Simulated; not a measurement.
Pulling on the Be1–H2 bond in BeH (multiplicity 2 held). Energies count from the point at 1.347 Å.


R- and RO- levels are restricted; in cc, def2 and unpolarised 6-31G sets they are followed outwards from rest. U- levels take the lowest unrestricted solution at each point, which mixes spins at long bonds. Full CI gives the lowest state of the spin. Curves can end on different states.

Cores are frozen in the correlated methods.

Programs: an electronic-structure code with Gaussian orbitals. Each number belongs to the level named beside it.

Energies in eV.

| R (Å) | U-HF/cc-pVTZ | U-PBE/cc-pVTZ | RO-r2SCAN/cc-pVTZ | RO-B3LYP/cc-pVTZ | U-B3LYP/cc-pVTZ | FCI/cc-pVTZ |
|---|---|---|---|---|---|---|
| 1.078 | 0.78 | 0.80 | 0.78 | 0.74 | 0.74 | 0.79 |
| 1.213 | 0.15 | 0.17 | 0.16 | 0.14 | 0.14 | 0.16 |
| 1.347 | 0.00 | 0.00 | 0.00 | 0.00 | 0.00 | 0.00 |
| 1.482 | 0.12 | 0.09 | 0.10 | 0.12 | 0.11 | 0.10 |
| 1.617 | 0.39 | 0.31 | 0.34 | 0.37 | 0.36 | 0.34 |
| 1.819 | 0.91 | 0.76 | 0.83 | 0.87 | 0.85 | 0.80 |
| 2.021 | 1.40 | 1.23 | 1.35 | 1.39 | 1.34 | 1.27 |
| 2.358 | 1.89 | 1.85 | 2.10 | 2.09 | 1.96 | 1.83 |
| 2.695 | 2.07 | 2.20 | 2.38 | 2.36 | 2.28 | 2.05 |
| 3.099 | 2.14 | 2.35 | 2.50 | 2.45 | 2.44 | 2.11 |
| 3.638 | 2.16 | 2.39 | 2.56 | 2.48 | 2.49 | 2.11 |
| 4.312 | 2.16 | 2.39 | 2.58 | 2.49 | 2.50 | 2.11 |
| 5.390 | 2.16 | 2.40 | 2.59 | 2.49 | 2.50 | 2.11 |

Doubts at one or more of the structures used: a spin-contaminated determinant (U-HF/cc-pVTZ); a restricted determinant that unrestricted orbitals would lower (RO-r2SCAN/cc-pVTZ, RO-B3LYP/cc-pVTZ).
